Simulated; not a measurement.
**FeS2 (Pnnm, No. 58)**

These are LDA (PAW) values and carry that method's errors.

Settings: plane-wave cutoff 520 eV, 8×6×10 k mesh (along the axes of the cell as run), Fermi–Dirac smearing 0.01 eV, no spin polarisation, scalar-relativistic PAW data made under PBE.

Cell (relaxed at this level):

```xyz
6
Lattice="4.3343 0.0000 0.0000 0.0000 5.2938 0.0000 0.0000 0.0000 3.3197" Properties=species:S:1:pos:R:3 pbc="T T T"
Fe     2.1671     2.6469     1.6598
Fe     0.0000     0.0000     0.0000
S      1.2664     4.6263     1.6598
S      3.0679     0.6675     1.6598
S      3.4335     3.3145     0.0000
S      0.9008     1.9794     0.0000
```

```yaml
band_gap: 0.91 eV (on the SCF k mesh)
"Γ–Γ gap": 1.63 eV
bulk_modulus: 185 GPa
```

Note: the bulk modulus is −V dP/dV from two relaxed cells at ±2 % in volume.

Static lattice: no zero-point or thermal effects.
